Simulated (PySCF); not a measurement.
Numbering as in the mapped SMILES `[CH3:1][CH2:2][CH2:3][N+:4](=[O:5])[O-:6]`. Each H is labelled by its parent atom.

GIAO shifts from PySCF on PBE0-D3(BJ)/def2-SVP geometries (one conformer, non-relativistic, equivalent nuclei averaged), against TMS at the same level and in the same medium; PCM means IEF-PCM chloroform.

Measured (solution, not stated per compound (mostly CDCl3 or CCl4); Pretsch, Buehlmann, Badertscher, Structure Determination of Organic Compounds, 4th ed. (2009)): C3 77.4, C2 21.2, C1 10.8, H(C3) 4.28, H(C2) 2.01, H(C1) 1.03 ppm.

**Question.** Which unscaled values do PBE0/pcSseg-1, PCM; WP04/pcSseg-1, PCM; wB97X-D/pcSseg-1, PCM give, and how close are they?

**Answer.** 
```json
{"atoms": "C3", "measured": "77.4", "PBE0/pcSseg-1, PCM": "79.8", "WP04/pcSseg-1, PCM": "82.7", "wB97X-D/pcSseg-1, PCM": "80.5"}
{"atoms": "C2", "measured": "21.2", "PBE0/pcSseg-1, PCM": "22.6", "WP04/pcSseg-1, PCM": "25.4", "wB97X-D/pcSseg-1, PCM": "22.3"}
{"atoms": "C1", "measured": "10.8", "PBE0/pcSseg-1, PCM": "12.6", "WP04/pcSseg-1, PCM": "14.6", "wB97X-D/pcSseg-1, PCM": "12.7"}
{"atoms": "H(C3)", "measured": "4.28", "PBE0/pcSseg-1, PCM": "4.26", "WP04/pcSseg-1, PCM": "4.25", "wB97X-D/pcSseg-1, PCM": "4.24"}
{"atoms": "H(C2)", "measured": "2.01", "PBE0/pcSseg-1, PCM": "1.90", "WP04/pcSseg-1, PCM": "1.92", "wB97X-D/pcSseg-1, PCM": "1.87"}
{"atoms": "H(C1)", "measured": "1.03", "PBE0/pcSseg-1, PCM": "0.96", "WP04/pcSseg-1, PCM": "0.98", "wB97X-D/pcSseg-1, PCM": "0.97"}
```

Mean absolute error for 13C: PBE0/pcSseg-1, PCM 1.9, WP04/pcSseg-1, PCM 4.4, wB97X-D/pcSseg-1, PCM 2.0 ppm.

Mean absolute error for 1H: PBE0/pcSseg-1, PCM 0.07, WP04/pcSseg-1, PCM 0.06, wB97X-D/pcSseg-1, PCM 0.08 ppm.

Wall times with 13 atoms in the input: WP04/pcSseg-1 NMR shielding, 9.6 s; PBE0/pcSseg-1 NMR shielding, 11 s; wB97X-D/pcSseg-1 NMR shielding, 12 s. They ran on one thread of Intel Xeon Platinum 8375C. The times give a sense of scale, and aren't a controlled comparison. The hosts were shared, so the times are rough.
